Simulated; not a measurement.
Input file:

```yaml
crystal:
  periodic: [false, false, false]
  atoms:
    - {symbol: Li, position_ang: [0.000000, 0.000000, 0.000000]}
    - {symbol: Be, position_ang: [0.000000, 0.000000, 3.534000]}
basis:
  gaussian: {orbitals: def2-SVP}
total_charge: 1
correlation: {active_space: {window: {electrons: 2, orbitals: 2}}}
scf: {lower_state_search: light}
magnetization: {spin_polarized: true, initial_magnetization: 0}
```

```sh
$ dft run in.yaml --threads 1 --pin off --events-out ev --progress --plain --max-ram 2393MiB
```

**Question.** One thing in this input was set wrong on purpose, beside settings that are merely unusual. What is the gravest fault, and what does the program do?

**Answer.** Active space on unrestricted orbitals. How the run ends: refused.
```
Error: invalid value for `correlation.active_space`: it starts from restricted Hartree–Fock orbitals; set hamiltonian.xc: hf without magnetization.spin_polarized
```

Time and hardware: the run behind this (2 atoms in its input) lasted 0.03 s of wall time on one thread of Arm Neoverse N1. The host was shared, and the program was a development build.
